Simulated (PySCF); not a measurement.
Gas-phase reaction: SiHF + 2 SiH2F + NF3 ⇌ H3SiNH2 + 2 SiF3

Computed with PySCF (xtb for GFN2) and rigid-rotor harmonic-oscillator thermochemistry at 1 bar. † marks an energy on the PBE0/def2-TZVP geometry and frequencies; other levels use their own. MP2 freezes the core. 6-31G* has spherical d functions here. Open shells (unrestricted): SiH2F (multiplicity 2), SiF3 (multiplicity 2); the rest are closed-shell singlets. GFN2 has no spin-polarisation term. SiHF, SiH2F, H3SiNH2: computed as isolated molecules; such fragments, hydroxides, amides, oligomers or adducts are transient or little studied in the gas. MP2 isn't extrapolated to the basis-set limit; its ΔH°(298 K) is -1344.6 kJ in def2-SVP and -1442.9 kJ in def2-TZVPP. The harmonic model lacks anharmonicity and excited electronic states, which grow with temperature; levels with a mode under 35 cm⁻¹ are left out. Internal rotation in H3SiNH2 is treated as a harmonic vibration of one conformer, which makes the entropy rough.

```json
[
 {"level": "GFN2-xTB", "ΔE electronic, kJ": "-1022", "ΔH°(298 K), kJ": "-992", "ΔS°(298 K), J/K": "-166", "ΔG°(1200 K), kJ": "-796"},
 {"level": "HF/6-31G*", "ΔE electronic, kJ": "-1382", "ΔH°(298 K), kJ": "-1354", "ΔS°(298 K), J/K": "-169", "ΔG°(1200 K), kJ": "-1159"},
 {"level": "M06-2X/def2-TZVP†", "ΔE electronic, kJ": "-1424", "ΔH°(298 K), kJ": "-1392", "ΔS°(298 K), J/K": "-169", "ΔG°(1200 K), kJ": "-1196"},
 {"level": "MP2/def2-SVP†", "ΔE electronic, kJ": "-1376", "ΔH°(298 K), kJ": "-1345", "ΔS°(298 K), J/K": "-169", "ΔG°(1200 K), kJ": "-1148"},
 {"level": "MP2/def2-TZVPP†", "ΔE electronic, kJ": "-1475", "ΔH°(298 K), kJ": "-1443", "ΔS°(298 K), J/K": "-169", "ΔG°(1200 K), kJ": "-1246"},
 {"level": "PBE/def2-SVP", "ΔE electronic, kJ": "-1215", "ΔH°(298 K), kJ": "-1183", "ΔS°(298 K), J/K": "-169", "ΔG°(1200 K), kJ": "-985"},
 {"level": "PBE0/def2-QZVP†", "ΔE electronic, kJ": "-1369", "ΔH°(298 K), kJ": "-1338", "ΔS°(298 K), J/K": "-169", "ΔG°(1200 K), kJ": "-1141"},
 {"level": "LDA/def2-TZVP†", "ΔE electronic, kJ": "-1342", "ΔH°(298 K), kJ": "-1310", "ΔS°(298 K), J/K": "-169", "ΔG°(1200 K), kJ": "-1114"},
 {"level": "ωB97M-V/def2-TZVP†", "ΔE electronic, kJ": "-1367", "ΔH°(298 K), kJ": "-1336", "ΔS°(298 K), J/K": "-169", "ΔG°(1200 K), kJ": "-1139"},
 {"level": "ωB97X-V/def2-TZVP†", "ΔE electronic, kJ": "-1362", "ΔH°(298 K), kJ": "-1330", "ΔS°(298 K), J/K": "-169", "ΔG°(1200 K), kJ": "-1134"}
]
```
ΔH° is lowest at MP2/def2-TZVPP† and highest at GFN2-xTB. No reference value is set beside these.
